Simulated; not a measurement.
# BHO (singlet): trial inputs and their diagnosis at distance B1–O2 = 1.097 Å

2 inputs are run for BHO (singlet) as typed; the log has to tell whether the result can be used and what must change.

Program: an electronic-structure code, Gaussian basis. Level of theory: the settings change from run to run. These are calculated values, not measurements.

33 further runs of the same task are left out: 6 for a known fault of the program, 18 that didn't finish, 9 set aside as unsound or not needed.

### Step 1. What is computed

The geometry derives from a PBE0/def2-TZVP stationary point (not a proven minimum). One bond is set to the value named and the two fragments are kept rigid.

3 atoms, charge 0, spin multiplicity 1.

Atoms are counted from 1 here; the program's logs count them from 0.

Bond lengths: B1–O2 1.097 Å, B1–H3 1.173 Å. Angles: O2–B1–H3 180.0°.

### Step 2. Try 1

in.yaml

```yaml
crystal:
  periodic: [false, false, false]
  atoms:
    - {symbol: B, position_ang: [0.000000, 0.000000, -0.025236]}
    - {symbol: O, position_ang: [0.000000, 0.000000, -1.122236]}
    - {symbol: H, position_ang: [0.000000, 0.000000, 1.147471]}
basis:
  gaussian: {orbitals: cc-pVDZ}
correlation: {method: fic_mrcisd_q, electrons: all, active_space: {window: {electrons: 2, orbitals: 2}}}
magnetization: {spin_polarized: true, initial_magnetization: 0}
```

Run with:

```
$ dft run in.yaml --threads 1 --pin off --events-out ev --progress --plain --max-ram 2393MiB
```

Log:

```text
Error: invalid value for `correlation.active_space`: it starts from restricted Hartree–Fock orbitals; set hamiltonian.xc: hf without magnetization.spin_polarized
```

Run time: 0.03 s. Hardware: 1 thread of Intel Xeon Platinum 8259CL at 2.50GHz, shared host.

**Diagnosis.** The run was refused. An active space is asked on unrestricted orbitals. Fix: drop spin_polarized: true.

### Step 3. Try 2

in.yaml

```yaml
crystal:
  periodic: [false, false, false]
  atoms:
    - {symbol: B, position_ang: [0.000000, 0.000000, -0.025236]}
    - {symbol: O, position_ang: [0.000000, 0.000000, -1.122236]}
    - {symbol: H, position_ang: [0.000000, 0.000000, 1.147471]}
basis:
  gaussian: {orbitals: def2-SVPD}
magnetization: {spin_polarized: false, initial_magnetization: 1}
hamiltonian: {pseudopotentials: {relativity: scalar}}
correlation: {method: mp2, electrons: outside_noble_gas}
output: {forces: true}
```

Same command.

Log:

```text
Error: a molecule whose nuclei and cores have a total charge of 14 cannot have a net charge of 0 together with 1 unpaired electrons
```

Wall time 0.03 s (1 thread of Intel Xeon Platinum 8259CL at 2.50GHz, shared host).

What is wrong: The run was refused. The number of unpaired electrons doesn't fit the electron count. Fix: make charge and initial_magnetization agree.

### Step 4. Summary

```
try                  level    ended                                                            cause    time
  1  MRCISD+Q(2,2)/cc-pVDZ  refused                an active space is asked on unrestricted orbitals  0.03 s
  2  MP2 on ROHF/def2-SVPD  refused  the number of unpaired electrons doesn't fit the electron count  0.03 s
```

2 refused.
